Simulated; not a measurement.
Debugging a rigid scan of one bond length of CHO₂ (charge -1), SMILES O=C[O-] (unnamed code through its Python package).

The cells in order, each with its output:

**Cell 1**
```python
import dft as az
from ase import Atoms
import matplotlib.pyplot as plt
import numpy as np
```

**Cell 2**
```python
atoms = Atoms(['O', 'C', 'O', 'H'], positions=[
    (-1.0326, -0.7394, 0.0033),
    (0.0043, -0.0241, -0.0001),
    (1.2245, -0.3371, -0.0065),
    (-0.7227, 4.05403, 0.01216),
])
system = az.Crystal.molecule_from_ase(atoms)
```

**Cell 3**
```python
symbols = [site.symbol for site in system.cartesian_sites]
start = np.array([site.position_ang for site in system.cartesian_sites])
axis = (start[0] - start[1]) / np.linalg.norm(start[0] - start[1])
moving = [0]
lengths, energies = [1.109, 1.159, 1.209, 1.26, 1.31, 1.36, 1.411, 1.486], []
for length in lengths:
    xyz = start.copy()
    xyz[moving] += (length - np.linalg.norm(start[0] - start[1])) * axis
    point = az.Crystal.molecule()
    for symbol, place in zip(symbols, xyz):
        point = point.atom(symbol, place.tolist())
    setup = (
        point.calculation()
        .basis(gaussian='def2-SVP')
        .functional('pbe')
        .charge(-1)
    )
    summary = setup.run(threads=1, backend='cpu').report
    energies.append(summary['free_energy_ev'])
    print(f'r = {length:6.3f} A  E = {energies[-1]:.5f} eV  <S^2> = {abs(summary["mean_field"]["state"]["spin_squared"]):.3f}')

# quartic fit about the minimum
fit = np.polynomial.Polynomial.fit(lengths, np.array(energies) - min(energies), 4).convert()
roots = [r.real for r in fit.deriv().roots() if abs(r.imag) < 1e-9 and fit.deriv(2)(r.real) > 0]
r_e = min(roots, key=lambda r: abs(r - lengths[int(np.argmin(energies))]))
print(f'minimum of the fit at {r_e:.4f} A, force constant {fit.deriv(2)(r_e):.2f} eV/A^2')
plt.figure(figsize=(4.5, 3))
plt.plot(lengths, np.array(energies) - min(energies), 'o-')
plt.xlabel('bond length (A)')
plt.ylabel('E - E(min) (eV)')
plt.tight_layout()
plt.savefig('scan.png', dpi=100)
```
Output:
```text
r =  1.109 A  E = -5135.04321 eV  <S^2> = 0.000
r =  1.159 A  E = -5135.47943 eV  <S^2> = 0.000
r =  1.209 A  E = -5135.63298 eV  <S^2> = 0.000
r =  1.260 A  E = -5135.58247 eV  <S^2> = 0.000
r =  1.310 A  E = -5135.39222 eV  <S^2> = 0.000
r =  1.360 A  E = -5135.10874 eV  <S^2> = 0.000
r =  1.411 A  E = -5134.75909 eV  <S^2> = 0.000
r =  1.486 A  E = -5134.18851 eV  <S^2> = 0.000
minimum of the fit at 1.2199 A, force constant 75.18 eV/A^2
```

The session ran to its end, but the result can't be trusted. Why?

The fault: one atom is pulled far from the rest. The correction:

```diff
--- before
+++ after
@@
     (1.2245, -0.3371, -0.0065),
-    (-0.7227, 4.05403, 0.01216),
+    (-0.1962, 1.1006, 0.0033),
 ])
```

Notebook, run cell by cell (the value of a cell's last expression is shown):

(earlier cells as before)

```python
atoms = Atoms(['O', 'C', 'O', 'H'], positions=[
    (-1.0326, -0.7394, 0.0033),
    (0.0043, -0.0241, -0.0001),
    (1.2245, -0.3371, -0.0065),
    (-0.1962, 1.1006, 0.0033),
])
system = az.Crystal.molecule_from_ase(atoms)
```

```python
symbols = [site.symbol for site in system.cartesian_sites]
start = np.array([site.position_ang for site in system.cartesian_sites])
axis = (start[0] - start[1]) / np.linalg.norm(start[0] - start[1])
moving = [0]
lengths, energies = [1.109, 1.159, 1.209, 1.26, 1.31, 1.36, 1.411, 1.486], []
for length in lengths:
    xyz = start.copy()
    xyz[moving] += (length - np.linalg.norm(start[0] - start[1])) * axis
    point = az.Crystal.molecule()
    for symbol, place in zip(symbols, xyz):
        point = point.atom(symbol, place.tolist())
    setup = (
        point.calculation()
        .basis(gaussian='def2-SVP')
        .functional('pbe')
        .charge(-1)
    )
    summary = setup.run(threads=1, backend='cpu').report
    energies.append(summary['free_energy_ev'])
    print(f'r = {length:6.3f} A  E = {energies[-1]:.5f} eV  <S^2> = {abs(summary["mean_field"]["state"]["spin_squared"]):.3f}')

# quartic fit about the minimum
fit = np.polynomial.Polynomial.fit(lengths, np.array(energies) - min(energies), 4).convert()
roots = [r.real for r in fit.deriv().roots() if abs(r.imag) < 1e-9 and fit.deriv(2)(r.real) > 0]
r_e = min(roots, key=lambda r: abs(r - lengths[int(np.argmin(energies))]))
print(f'minimum of the fit at {r_e:.4f} A, force constant {fit.deriv(2)(r_e):.2f} eV/A^2')
plt.figure(figsize=(4.5, 3))
plt.plot(lengths, np.array(energies) - min(energies), 'o-')
plt.xlabel('bond length (A)')
plt.ylabel('E - E(min) (eV)')
plt.tight_layout()
plt.savefig('scan.png', dpi=100)
```

    r =  1.109 A  E = -5137.63630 eV  <S^2> = 0.000
    r =  1.159 A  E = -5138.25056 eV  <S^2> = 0.000
    r =  1.209 A  E = -5138.55978 eV  <S^2> = 0.000
    r =  1.260 A  E = -5138.64678 eV  <S^2> = 0.000
    r =  1.310 A  E = -5138.57152 eV  <S^2> = 0.000
    r =  1.360 A  E = -5138.38454 eV  <S^2> = 0.000
    r =  1.411 A  E = -5138.11531 eV  <S^2> = 0.000
    r =  1.486 A  E = -5137.63180 eV  <S^2> = 0.000
    minimum of the fit at 1.2581 A, force constant 64.49 eV/A^2

Notes:
- Total energies depend on the basis set; only differences at equal settings carry meaning.
- The rest of the molecule is held rigid at a force-field or estimated start geometry, and the basis set is modest; single-reference methods fail as a bond breaks.
- The orbitals are restricted, so S² is zero by construction.
- Anions want diffuse functions, which this basis lacks.
- Finished in 5.1 s on 1 thread of Arm Neoverse V1, on a shared host, peak memory 0.19 GiB.
